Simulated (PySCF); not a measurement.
**doublet [C5H12]+ at 6 levels**

Wanted: a comparison of 6 runs (U-r2SCAN/6-31G*, U-wB97X/6-31G*, UB2PLYP/6-31G*, UB3LYP/6-31G*, UM06-2X/6-31G*, UTPSS/6-31G*) of doublet [C5H12]+. Input form: a Python script.

Program for the calculation: PySCF 2.14.0.

2 further runs of the same task are left out: 2 set aside as unsound or not needed.

**1. The system as given**

[C5H12]+ has 17 atoms, charge +1, and is taken as a doublet. SMILES of the parent species: `CCC(C)C`. The coordinates come from a GFN2-xTB relaxation. This is one conformer, not always the lowest. That shape belongs to the parent species and isn't relaxed for this state.

Bond lengths: C1–C2 1.524 Å, C2–C3 1.533 Å, C3–C4 1.528 Å, C3–C5 1.527 Å, C1–H6 1.087 Å, C1–H7 1.088 Å, C1–H8 1.088 Å, C2–H9 1.093 Å, C2–H10 1.093 Å, C3–H11 1.096 Å, C4–H12 1.088 Å, C4–H13 1.088 Å, C4–H14 1.088 Å, C5–H15 1.087 Å, C5–H16 1.088 Å, C5–H17 1.088 Å. Some angles: C1–C2–C3 113.6°, C2–C3–C4 109.9°, C2–C3–C5 111.8°, C4–C3–C5 109.8°, C1–C2–H9 109.4°, C1–C2–H10 108.6°, C3–C2–H9 109.1°, C3–C2–H10 108.4°, C2–C1–H6 111.2°, C2–C1–H7 110.2°.

**2. The energy at U-r2SCAN/6-31G(d) (spherical functions) (run 1)**

geometry.xyz

```xyz
17

C     -0.081870     1.474040    -1.463090
C      0.686410     0.415750    -0.679920
C     -0.215160    -0.539830     0.109520
C      0.617910    -1.682940     0.687130
C     -0.955980     0.179540     1.233980
H     -0.604460     2.154930    -0.796530
H      0.601930     2.059310    -2.074170
H     -0.812440     1.006350    -2.120170
H      1.378170     0.905300     0.009850
H      1.283060    -0.172560    -1.381640
H     -0.954950    -0.963620    -0.579850
H     -0.014510    -2.382990     1.228540
H      1.366650    -1.295210     1.375030
H      1.129300    -2.225990    -0.104720
H     -1.624350     0.940480     0.840150
H     -0.247990     0.655850     1.909420
H     -1.551720    -0.528410     1.806460
```

input.py

```python
from pyscf import gto, dft

mol = gto.M(
    atom='geometry.xyz',
    verbose=3,
    basis='6-31g*',
    max_memory=1860,
    charge=1,
    spin=1,
)

mf = dft.UKS(mol, xc='r2scan')
mf.conv_tol = 1e-10
mf.grids.level = 5
mf.kernel()
if not mf.converged:
    mf = mf.newton().run(mf.mo_coeff, mf.mo_occ)

etot = mf.e_tot
print('E(%s) = %.9f' % ('R2SCAN', etot))
```

Run with:

```sh
$ OMP_NUM_THREADS=1 python input.py
```

Output:

```text
WARN: HOMO -0.37370091720233 >= LUMO -0.373700917202331

converged SCF energy = -197.238074032103  <S^2> = 0.75285489  2S+1 = 2.0028529
E(R2SCAN) = -197.238074032
```

Wall time 4 min (1 thread of Arm Neoverse V2, shared host); peak memory 0.56 GiB.

**3. The energy at U-wB97X/6-31G(d) (spherical functions) (run 2)**

calc.py

```python
from pyscf import gto, dft

system = gto.M(
    atom=[
    ('C', (-0.081870, 1.474040, -1.463090)),
    ('C', (0.686410, 0.415750, -0.679920)),
    ('C', (-0.215160, -0.539830, 0.109520)),
    ('C', (0.617910, -1.682940, 0.687130)),
    ('C', (-0.955980, 0.179540, 1.233980)),
    ('H', (-0.604460, 2.154930, -0.796530)),
    ('H', (0.601930, 2.059310, -2.074170)),
    ('H', (-0.812440, 1.006350, -2.120170)),
    ('H', (1.378170, 0.905300, 0.009850)),
    ('H', (1.283060, -0.172560, -1.381640)),
    ('H', (-0.954950, -0.963620, -0.579850)),
    ('H', (-0.014510, -2.382990, 1.228540)),
    ('H', (1.366650, -1.295210, 1.375030)),
    ('H', (1.129300, -2.225990, -0.104720)),
    ('H', (-1.624350, 0.940480, 0.840150)),
    ('H', (-0.247990, 0.655850, 1.909420)),
    ('H', (-1.551720, -0.528410, 1.806460)),
],
    charge=1,
    verbose=3,
    basis='6-31g*',
    spin=1,
    max_memory=1860,
)

mf = dft.UKS(system)
mf.xc = 'wb97x'
mf.grids.level = 5
mf.conv_tol = 1e-10
mf.kernel()
if not mf.converged:
    mf = mf.newton().run(mf.mo_coeff, mf.mo_occ)

etot = mf.e_tot
print('Final energy', etot)
```

Run with:

```sh
$ OMP_NUM_THREADS=1 python calc.py
```

Output:

```text
WARN: HOMO -0.353913105921661 >= LUMO -0.35391310592166

converged SCF energy = -197.309385769414  <S^2> = 0.75386795  2S+1 = 2.0038642
Final energy -197.30938576941395
```

It took 3.5 min on 1 thread of Arm Neoverse V2, shared host; peak memory 0.51 GiB.

Runs 3 to 4 aren't shown in full; the table further down has their settings and results.

**4. A single-point energy at UM06-2X/6-31G(d) (spherical functions) (run 5)**

calc.py

```python
from pyscf import gto, dft

mol = gto.M(
    atom='''
C       -0.081870       1.474040      -1.463090
C        0.686410       0.415750      -0.679920
C       -0.215160      -0.539830       0.109520
C        0.617910      -1.682940       0.687130
C       -0.955980       0.179540       1.233980
H       -0.604460       2.154930      -0.796530
H        0.601930       2.059310      -2.074170
H       -0.812440       1.006350      -2.120170
H        1.378170       0.905300       0.009850
H        1.283060      -0.172560      -1.381640
H       -0.954950      -0.963620      -0.579850
H       -0.014510      -2.382990       1.228540
H        1.366650      -1.295210       1.375030
H        1.129300      -2.225990      -0.104720
H       -1.624350       0.940480       0.840150
H       -0.247990       0.655850       1.909420
H       -1.551720      -0.528410       1.806460
''',
    charge=1,
    max_memory=1860,
    verbose=3,
    spin=1,
    basis='6-31g*',
)

mf = dft.UKS(mol)
mf.xc = 'm06-2x'
mf.conv_tol = 1e-10
mf.grids.level = 5
mf.kernel()
if not mf.converged:
    mf = mf.newton().run(mf.mo_coeff, mf.mo_occ)

energy = mf.e_tot
print(f'total energy: {energy:.8f} hartree')
```

Run with:

```sh
$ OMP_NUM_THREADS=1 python calc.py
```

Output:

```text
converged SCF energy = -197.245579273578  <S^2> = 0.75257989  2S+1 = 2.0025782
total energy: -197.24557927 hartree
```

It took 5.6 min on 1 thread of Arm Neoverse V2, shared host; peak memory 0.56 GiB.

**5. A single-point energy at UTPSS/6-31G(d) (spherical functions) (run 6)**

calc.py

```python
from pyscf import gto, dft

mol = gto.M(
    atom=[
    ('C', (-0.081870, 1.474040, -1.463090)),
    ('C', (0.686410, 0.415750, -0.679920)),
    ('C', (-0.215160, -0.539830, 0.109520)),
    ('C', (0.617910, -1.682940, 0.687130)),
    ('C', (-0.955980, 0.179540, 1.233980)),
    ('H', (-0.604460, 2.154930, -0.796530)),
    ('H', (0.601930, 2.059310, -2.074170)),
    ('H', (-0.812440, 1.006350, -2.120170)),
    ('H', (1.378170, 0.905300, 0.009850)),
    ('H', (1.283060, -0.172560, -1.381640)),
    ('H', (-0.954950, -0.963620, -0.579850)),
    ('H', (-0.014510, -2.382990, 1.228540)),
    ('H', (1.366650, -1.295210, 1.375030)),
    ('H', (1.129300, -2.225990, -0.104720)),
    ('H', (-1.624350, 0.940480, 0.840150)),
    ('H', (-0.247990, 0.655850, 1.909420)),
    ('H', (-1.551720, -0.528410, 1.806460)),
],
    charge=1,
    max_memory=1860,
    spin=1,
    basis='6-31g*',
    verbose=4,
)

calc0 = dft.UKS(mol)
calc0.xc = 'tpss'
calc0.grids.level = 5
calc0.conv_tol = 1e-10
calc0.kernel()
if not calc0.converged:
    calc0 = calc0.newton().run(calc0.mo_coeff, calc0.mo_occ)

energy = calc0.e_tot
print('E = %.10f Eh' % energy)
```

Run with:

```sh
$ OMP_NUM_THREADS=1 python calc.py
```

Output:

```text
PySCF version 2.14.0

[... 144 lines left out ...]
converged SCF energy = -197.418273857129  <S^2> = 0.75190816  2S+1 = 2.0019073
E = -197.4182738571 Eh
```

It took 3.7 min on 1 thread of Arm Neoverse V2, shared host; peak memory 0.57 GiB.

**6. The series**

```csv
run,level,frozen core orbitals,energy (Eh),HOMO energy (eV),LUMO energy (eV),⟨S²⟩,wall time
1,U-r2SCAN/6-31G* (spherical functions),–,-197.238074,-13.60,-13.28,0.753,4 min
2,U-wB97X/6-31G* (spherical functions),–,-197.309386,-17.23,-10.83,0.754,3.5 min
3,UB2PLYP/6-31G* (spherical functions),5,-197.092618,-16.09,-11.45,0.756,2.5 min
4,UB3LYP/6-31G* (spherical functions),–,-197.375962,-14.50,-12.86,0.752,2.4 min
5,UM06-2X/6-31G* (spherical functions),–,-197.245579,-16.02,-12.06,0.753,5.6 min
6,UTPSS/6-31G* (spherical functions),–,-197.418274,-13.43,-13.21,0.752,3.7 min
```

**7. What came out**

```
                                 quantity          value
                      run 6: total energy  -197.41827 Eh
run 6: HOMO energy (highest over α and β)      -13.43 eV
 run 6: LUMO energy (lowest over α and β)      -13.21 eV
                              run 6: ⟨S²⟩          0.752
```

**Reading.** Totals of different functionals can't be ranked against each other. All runs together took 22 min, the longest 5.6 min.
